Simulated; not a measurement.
# How far each method lies from UCCSDT(Q) for HAsGe⁺, doublet

Geometry: that of the HAsGe, triplet, kept fixed.

```yaml
atoms:
  - { symbol: Ge, position_ang: [0.0000, 0.0162, 1.2570] }
  - { symbol: As, position_ang: [0.0000, -0.0357, -1.1999] }
  - { symbol: H, position_ang: [0.0000, 1.4852, -1.3949] }
```

Basis cc-pVDZ. Only valence electrons are correlated (noble-gas cores and the filled d shells of p-block atoms frozen), which leaves 9 electrons in 31 orbitals. R marks a restricted (for open shells ROHF) determinant, U an unrestricted one. Active spaces: valence = (9e, 9o) chosen from the atoms' valence shells. No spin–orbit coupling is included, and no scalar relativity.

Full CI isn't at hand for all of this; UCCSDT(Q) serves as the reference, and is uncertain by about the last step of the cluster series. The frozen core follows each run's orbitals, which can shift R against U totals by a few meV for light atoms and by up to 0.1 eV past Ca.

```
UHF ⟨S²⟩                          : 0.783
T1 diagnostic (RCCSD)             : 0.0308
largest doubles amplitude (RCCSD) : 0.081
T1 diagnostic (UCCSD)             : 0.0409
```

```tsv
level	E − E(UHF) (eV)
UMP2	-3.7670
UCCSD	-4.7349
UCCSD(T)	-4.9109
```

Q: Estimate how far UCCSDT(Q) in cc-pVDZ lies from UCCSD(T). The table doesn't fix it; the size of (T) and the diagnostics are the guide.

A: UCCSDT(Q) in cc-pVDZ lies 5.2 kJ/mol below UCCSD(T), which is 31 % of the (T) step (-17.0 kJ/mol). T1 is raised, and the rest is a large part of (T). The miss exceeds 1 kcal/mol.

The other levels:

```tsv
level	E − E(UCCSDT(Q)) (kJ/mol)	wall time
UCCSDT	1.4	–
```

Run but not shown, since their state, orbitals or frozen core can't be matched to the reference's or they repeat it: RHF, RMP2, CISD, RCCSD, RCCSD(T), BCCD(T), RCCSDT, RCCSDT(Q), CASSCF (valence space), NEVPT2 (valence space), NEVPT4(SD) (valence space), MRCISD (valence space), MRCISD+Q (valence space).

Natural occupations of CASSCF (valence space) about the gap: 1.988 1.963 1.958 1.921 0.987 0.064 0.045 0.042 0.032; effectively unpaired electrons, Σ n²(2−n)², 1.07.
